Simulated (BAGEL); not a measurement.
**BPH3Cl (SMILES PBCl): a chain of runs**

We compute a single-point energy (HF/6-31+G*), then energy and gradient (CASSCF(2,2)/6-31+G*) of BPH3Cl. 

The results are computed with BAGEL 1.2.2.

2 further runs of the same task are left out: 2 set aside as unsound or not needed.

## Step 1: The structure to begin with

BPH3Cl has 6 atoms, charge 0, and is taken as a singlet. SMILES: `PBCl`. All atoms were displaced at random from a relaxed shape.

Bond lengths: P1–B2 1.851 Å, B2–Cl3 1.680 Å, P1–H4 1.384 Å, P1–H5 1.344 Å, B2–H6 1.164 Å. Angles: P1–B2–Cl3 119.5°, P1–B2–H6 121.4°, Cl3–B2–H6 119.0°, B2–P1–H4 101.3°, B2–P1–H5 103.3°, H4–P1–H5 97.0°.

## Step 2: A single-point energy at HF/6-31+G(d) (density fitting with svp-jkfit, spherical functions) (run 1)

job.json reads:

```json
{ "bagel": [

{
  "title": "molecule",
  "basis": "6-31+gs.json",
  "df_basis": "svp-jkfit",
  "angstrom": true,
  "geometry": [
    { "atom": "P", "xyz": [   -0.356038,    0.499347,   -0.931037 ] },
    { "atom": "B", "xyz": [    0.689578,   -0.273909,    0.386059 ] },
    { "atom": "Cl", "xyz": [    0.667377,   -1.941051,    0.588435 ] },
    { "atom": "H", "xyz": [   -1.507275,   -0.263348,   -0.846040 ] },
    { "atom": "H", "xyz": [   -0.844418,    1.598748,   -0.332739 ] },
    { "atom": "H", "xyz": [    1.402065,    0.364986,    1.047981 ] }
  ]
},
{ "title": "hf" },
{ "title": "print", "file": "orbitals.molden", "orbitals": true }

]}
```

The basis set 6-31+G* is read from a file made from the Basis Set Exchange's data (not shown).

Started as:

```console
$ BAGEL_NUM_THREADS=1 BAGEL job.json > job.out
```

Output:

```text
* using 1 threads per process

  ===============================================================
  ===============================================================

  *** Geometry ***

  { "atom" : "P", "xyz" : [     -0.672814,      0.943629,     -1.759405 ] },
  { "atom" : "B", "xyz" : [      1.303114,     -0.517613,      0.729546 ] },
  { "atom" : "Cl", "xyz" : [      1.261160,     -3.668055,      1.111981 ] },
  { "atom" : "H", "xyz" : [     -2.848337,     -0.497656,     -1.598784 ] },
  { "atom" : "H", "xyz" : [     -1.595719,      3.021196,     -0.628786 ] },
  { "atom" : "H", "xyz" : [      2.649519,      0.689724,      1.980397 ] },

  Number of auxiliary basis functions:      385

  Since a DF basis is specified, we compute 2- and 3-index integrals:
    o Being stored without compression. Storage requirement is 0.014 GB

  Number of basis functions:       68
  Number of electrons      :       40

    * METHOD: MOLECULE                             0.14

  *** RHF ***

  === Nuclear Repulsion ===
   120.8750684145

      * DIIS with orbital gradients will be used.

  === RHF iteration (6-31+gs.json) ===
      0       -826.59689876          0.00980593           0.03
      1       -826.64511708          0.00309915           0.03
      2       -826.65006730          0.00109425           0.03
      3       -826.65082892          0.00025348           0.03
      4       -826.65087462          0.00008970           0.03
      5       -826.65088352          0.00002548           0.03
      6       -826.65088428          0.00000758           0.03
      7       -826.65088435          0.00000261           0.03
      8       -826.65088436          0.00000097           0.03
      9       -826.65088436          0.00000031           0.03
     10       -826.65088436          0.00000009           0.03
     11       -826.65088436          0.00000004           0.03
     12       -826.65088436          0.00000001           0.03
     13       -826.65088436          0.00000000           0.03
    * SCF iteration converged.

    * Permanent dipole moment:
           (    0.188559,    -0.328375,    -0.247103) a.u.

    * METHOD: HF                                   0.53

    * METHOD: PRINT                                0.01

  ===============================================================
```

Wall time 0.83 s (1 thread of Arm Neoverse V1, shared host); peak memory 0.14 GiB.

## Step 3: Energy and forces at CASSCF(2,2)/6-31+G(d) (density fitting with svp-jkfit, spherical functions, 2 states averaged) (run 2)

casscf.json reads:

```json
{ "bagel" : [

{
  "title" : "molecule",
  "basis" : "6-31+gs.json",
  "df_basis" : "svp-jkfit",
  "angstrom" : true,
  "geometry" : [
    { "atom" : "P", "xyz" : [   -0.356038,    0.499347,   -0.931037 ] },
    { "atom" : "B", "xyz" : [    0.689578,   -0.273909,    0.386059 ] },
    { "atom" : "Cl", "xyz" : [    0.667377,   -1.941051,    0.588435 ] },
    { "atom" : "H", "xyz" : [   -1.507275,   -0.263348,   -0.846040 ] },
    { "atom" : "H", "xyz" : [   -0.844418,    1.598748,   -0.332739 ] },
    { "atom" : "H", "xyz" : [    1.402065,    0.364986,    1.047981 ] }
  ]
},
{
  "title" : "hf"
},
{
  "title" : "force",
  "target" : 0,
  "method" : [
    {
      "title" : "casscf",
      "nstate" : 2,
      "nact" : 2,
      "nclosed" : 19,
      "active" : [13, 35],
      "maxiter" : 200,
      "natocc" : true
    }
  ]
}

]}
```

The basis set 6-31+G* is read from a file made from the Basis Set Exchange's data (not shown).

Started as:

```console
$ BAGEL_NUM_THREADS=1 BAGEL casscf.json > casscf.out
```

Output:

```text
* using 1 threads per process

  ===============================================================
  ===============================================================

  *** Geometry ***

  { "atom" : "P", "xyz" : [     -0.672814,      0.943629,     -1.759405 ] },
  { "atom" : "B", "xyz" : [      1.303114,     -0.517613,      0.729546 ] },
  { "atom" : "Cl", "xyz" : [      1.261160,     -3.668055,      1.111981 ] },
  { "atom" : "H", "xyz" : [     -2.848337,     -0.497656,     -1.598784 ] },
  { "atom" : "H", "xyz" : [     -1.595719,      3.021196,     -0.628786 ] },
  { "atom" : "H", "xyz" : [      2.649519,      0.689724,      1.980397 ] },

  Number of auxiliary basis functions:      385

  Since a DF basis is specified, we compute 2- and 3-index integrals:
    o Being stored without compression. Storage requirement is 0.014 GB

  Number of basis functions:       68
  Number of electrons      :       40

    * METHOD: MOLECULE                             0.14

  *** RHF ***

  === Nuclear Repulsion ===
   120.8750684145

      * DIIS with orbital gradients will be used.

  === RHF iteration (6-31+gs.json) ===
      0       -826.59689876          0.00980593           0.03
      1       -826.64511708          0.00309915           0.03
      2       -826.65006730          0.00109425           0.03
      3       -826.65082892          0.00025348           0.03
      4       -826.65087462          0.00008970           0.03
      5       -826.65088352          0.00002548           0.03
      6       -826.65088428          0.00000758           0.03
      7       -826.65088435          0.00000261           0.03
      8       -826.65088436          0.00000097           0.03
      9       -826.65088436          0.00000031           0.03
     10       -826.65088436          0.00000009           0.03
     11       -826.65088436          0.00000004           0.03
     12       -826.65088436          0.00000001           0.03
     13       -826.65088436          0.00000000           0.03
    * SCF iteration converged.

    * Permanent dipole moment:
           (    0.188559,    -0.328375,    -0.247103) a.u.

    * METHOD: HF                                   0.55

  The gradients will be computed analytically.
  ---------------------------
      CASSCF calculation
  ---------------------------

    ==== Active orbitals : =====
         Orbital 13
         Orbital 35
    ============================

    * nstate   :      2
    * nclosed  :     19
    * nact     :      2
    * nvirt    :     47
  === CASSCF iteration (6-31+gs.json) ===

    * Using the second-order algorithm

      0  0      -826.65106871     6.07e-03      0.01
      0  1      -825.74023176     0.00e+00      0.01

      1  0      -826.64867116     2.32e-03      0.28
      1  1      -825.76222669     0.00e+00      0.28

      2  0      -826.63769599     9.13e-03      0.26
      2  1      -826.14438652     0.00e+00      0.26

      3  0      -826.64903561     3.62e-03      0.23
      3  1      -826.26834841     0.00e+00      0.23

      4  0      -826.64977220     2.40e-03      0.21
      4  1      -826.30037741     0.00e+00      0.21

      5  0      -826.64925286     1.91e-03      0.20
      5  1      -826.33134089     0.00e+00      0.20

      6  0      -826.64757479     1.62e-03      0.20
      6  1      -826.36752553     0.00e+00      0.20

      7  0      -826.63983715     3.60e-03      0.17
      7  1      -826.44530171     0.00e+00      0.17

      8  0      -826.64506684     3.93e-04      0.17
      8  1      -826.44887158     0.00e+00      0.17

      9  0      -826.64596897     9.27e-05      0.18
      9  1      -826.44834653     0.00e+00      0.18

     10  0      -826.64604107     3.73e-05      0.17
     10  1      -826.44830364     0.00e+00      0.17

     11  0      -826.64604434     1.31e-05      0.18
     11  1      -826.44830371     0.00e+00      0.18

     12  0      -826.64604468     4.54e-06      0.18
     12  1      -826.44830377     0.00e+00      0.18

     13  0      -826.64604477     1.57e-06      0.18
     13  1      -826.44830374     0.00e+00      0.18

     14  0      -826.64604479     5.43e-07      0.18
     14  1      -826.44830372     0.00e+00      0.18

     15  0      -826.64604480     1.88e-07      0.18
     15  1      -826.44830371     0.00e+00      0.18

     16  0      -826.64604480     6.49e-08      0.16
     16  1      -826.44830371     0.00e+00      0.16

     17  0      -826.64604480     2.24e-08      0.17
     17  1      -826.44830371     0.00e+00      0.17

     18  0      -826.64604480     7.77e-09      0.15
     18  1      -826.44830371     0.00e+00      0.15

    * Second-order optimization converged. *

     guess   0:   closed 1.                   open ..
     guess   1:   closed ..                   open 11

  === FCI iteration ===

      0  0      -826.64568120     6.92e-03      0.00
      0  1      -826.44829828     6.69e-04      0.00

      1  0 *    -826.64604480     2.34e-16      0.00
      1  1 *    -826.44830371     2.05e-16      0.00

     * ci vector, state   0, <S^2> = 0.0000
       2.     0.9879314564
       ba     0.1079374900
       ab     0.1079374900

     * ci vector, state   1, <S^2> = 0.0000
       ab     0.6988200757
       ba     0.6988200757
       2.    -0.1525926993
    * Permanent dipole moment: Unrelaxed
           (    0.034359,    -0.286783,    -0.408558) a.u.

  === CASSCF Z-vector iteration ===

         0      0.0005336276     0.0069361539      0.06
         1      0.0001886789     0.0059300867      0.06
         2      0.0001722115     0.0061787780      0.06
         3      0.0001555178     0.0025726057      0.06
         4      0.0000745071     0.0014866881      0.06
         5      0.0000515473     0.0011192082      0.06
         6      0.0000379089     0.0007970595      0.06
         7      0.0000305033     0.0004686087      0.06
         8      0.0000174759     0.0001135814      0.06
         9      0.0000067464     0.0000210455      0.06
        10      0.0000026745     0.0000189446      0.06
        11      0.0000010114     0.0000055973      0.06
        12      0.0000003147     0.0000016045      0.06
        13      0.0000001063     0.0000002741      0.06
        14      0.0000000446     0.0000002197      0.06
        15      0.0000000172     0.0000001465      0.06
        16      0.0000000059     0.0000000519      0.06
        17      0.0000000018     0.0000000091      0.06
        18      0.0000000005     0.0000000028      0.06
    * Permanent dipole moment: Relaxed
           (    0.131605,    -0.243671,    -0.340747) a.u.

  * Nuclear energy gradient

    o Atom   0
        x         -0.0016900838
        y          0.0067167852
        z          0.0345348518
    o Atom   1
        x          0.0059358203
        y         -0.0247883647
        z         -0.0072765681
    o Atom   2
        x         -0.0049781815
        y          0.0450760277
        z         -0.0069249638
    o Atom   3
        x          0.0047351882
        y          0.0063585167
        z          0.0001364463
    o Atom   4
        x          0.0065658211
        y         -0.0259735405
        z         -0.0153617524
    o Atom   5
        x         -0.0105685643
        y         -0.0073894244
        z         -0.0051080138
  * Gradient computed with                              2.52

    * METHOD: FORCE                                6.04

  ===============================================================
```

Run time: 6.9 s. Hardware: 1 thread of Arm Neoverse V1, shared host; peak memory 0.14 GiB.

## Step 4: Summary of results

```
                                                                     quantity          value
                                              run 1, HF/6-31+G*: total energy  -826.65088 Eh
                                             run 1, HF/6-31+G*: dipole moment         1.15 D
                                               run 1, HF/6-31+G*: HOMO energy       -9.99 eV
                                               run 1, HF/6-31+G*: LUMO energy        1.48 eV
                                             run 1, HF/6-31+G*: HOMO–LUMO gap       11.47 eV
                  run 2, CASSCF(2,2)/6-31+G*: energy of the lowest of 2 roots  -826.64604 Eh
                      run 2, CASSCF(2,2)/6-31+G*: dipole moment (lowest root)         1.12 D
                         run 2, CASSCF(2,2)/6-31+G*: largest force on an atom     2.359 eV/Å
run 2, CASSCF(2,2)/6-31+G*: lowest excitation energy within this active space        5.38 eV
```

In words: The orbitals (run 2, CASSCF(2,2)/6-31+G*) are averaged over several states, so each root lies above its own optimum (it can stand above Hartree-Fock), and forces and dipoles share that bias.
